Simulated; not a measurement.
The same path of CH5B + ClH (9 atoms, charge 0, multiplicity 1) was run twice with different band settings. Lost on the way: B1–C2, Cl8–H9. Made: B1–Cl8, C2–H9.

All numbers below come from RKS B3LYP-D4/6-31G*.

Relaxed end points:

```xyz
9
Properties=species:S:1:pos:R:3
B 0.022 0.147 0.278
C 0.058 0.374 1.829
H -0.875 0.137 2.353
H 0.903 -0.101 2.342
H 0.206 1.462 1.955
H 1.038 0.018 -0.342
H -1.001 0.261 -0.333
Cl -0.315 -2.742 0.399
H -0.471 -2.743 1.680
```

```xyz
9
Properties=species:S:1:pos:R:3
B -0.075 -0.624 -0.735
C -0.013 -0.012 2.622
H -0.889 0.285 3.204
H 0.877 0.007 3.256
H 0.122 0.688 1.791
H 1.030 -0.185 -0.755
H -1.056 0.047 -0.745
Cl -0.268 -2.367 -0.716
H -0.161 -1.025 2.237
```

Common settings: movable images 5; climbing image yes; spring 5.0 eV/Å²; optimiser quadratic models (default); start path through a guess of the saddle point; iteration limit 60; end points relaxed.

| run | force threshold |
| --- | --- |
| 1 | 0.05 eV/Å |
| 2 | 0.5 eV/Å |

Problem. What does each run give, and how far can it be trusted?

Solution. Run 1: converged after 15 iterations, highest image 0.726 eV above the first end. A vibrational analysis at the climbing image gives one clearly imaginary mode, 990i cm⁻¹: a first-order saddle point.
Run 2: converged after 12 iterations, highest image 0.751 eV above the first end. The threshold of 0.5 eV/Å is loose, so the images may lie well off the minimum-energy path. The order of the point at the top wasn't checked.
The orbitals stay closed-shell, which can raise the energy where a bond breaks towards radicals; this wasn't checked here.

Wall-clock times: B3LYP-D4/6-31G* relaxation (2 runs, 9 atoms), 24 to 27 s each; B3LYP-D4/6-31G* vibrational analysis, 82 s; B3LYP-D4/6-31G* path search (2 runs, 9 atoms), 2.2 to 2.8 min each. They ran on one thread of Arm Neoverse V1. Launch command: `dft run input.yaml --threads 1 --pin off --max-ram 2048MiB --backend cpu --events-out ev --progress --plain --runs-dir out`. The times give a sense of scale, and aren't a controlled comparison. The hosts were shared with other jobs. The program was a development build.
